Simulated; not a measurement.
B2GeH⁺, triplet: the ladder up to RCCSDT(Q)

Geometry: that of the B2GeH, doublet, kept fixed.

| atom | x (Å) | y (Å) | z (Å) |
| --- | --- | --- | --- |
| B | 0.0000 | -1.0293 | 1.0714 |
| B | 0.0000 | 0.4089 | 1.6661 |
| Ge | 0.0000 | 0.0742 | -0.4413 |
| H | 0.0000 | 1.3046 | 2.4393 |

Basis cc-pVDZ. Only valence electrons are correlated (noble-gas cores and the filled d shells of p-block atoms frozen), which leaves 10 electrons in 44 orbitals. Prefix R: restricted or restricted open-shell reference; prefix U: unrestricted. Active spaces: frontier = (10e, 10o) about the gap. No spin–orbit coupling is included, and no scalar relativity.

Full CI isn't at hand for all of this; RCCSDT(Q) serves as the reference, and is uncertain by about the last step of the cluster series. The frozen core follows each run's orbitals, which can shift R against U totals by a few meV for light atoms and by up to 0.1 eV past Ca.

The UHF ⟨S²⟩ is 2.264. The ⟨S²⟩ of the determinant under UCCSD is 2.259 and the T1 diagnostic (RCCSD) is 0.0425. The largest doubles amplitude (RCCSD) is 0.122.

```
   level  E − E(RHF) (eV)
    RMP2          -5.4148
   RCCSD          -6.2538
RCCSD(T)          -6.6170
```

Task: Estimate how far RCCSDT(Q) in cc-pVDZ lies from RCCSD(T). The table doesn't fix it; the size of (T) and the diagnostics are the guide.

Result: RCCSDT(Q) in cc-pVDZ lies 7.2 kJ/mol below RCCSD(T), which is 21 % of the (T) step (-35.0 kJ/mol). T1 is raised, a doubles amplitude is large, but (T) still catches most of what CCSD lacks. The miss exceeds 1 kcal/mol.

The other levels:

```csv
level,E − E(RCCSDT(Q)) (kJ/mol),share of correlation (%),wall time
BCCD(T),7.4,98.85,48 s
RCCSDT,3.1,99.52,–
CASSCF (frontier space),409.9,36.51,–
NEVPT2 (frontier space),109.4,83.05,81 s
```

The correlation energy at RCCSDT(Q), counted from RHF, is -6.692 eV. That run took 2.2 min on 1 thread of Intel Xeon, shared host.

Run but not shown, since their state or frozen core can't be matched to the reference's or they repeat it: UHF, UMP2, UCCSD, UCCSD(T), UCCSDT, UCCSDT(Q).

Times hold each run's SCF and search for its determinant on a shared host, so for small cases they say little of a method's own cost; they ran on 1 thread of Intel Xeon.
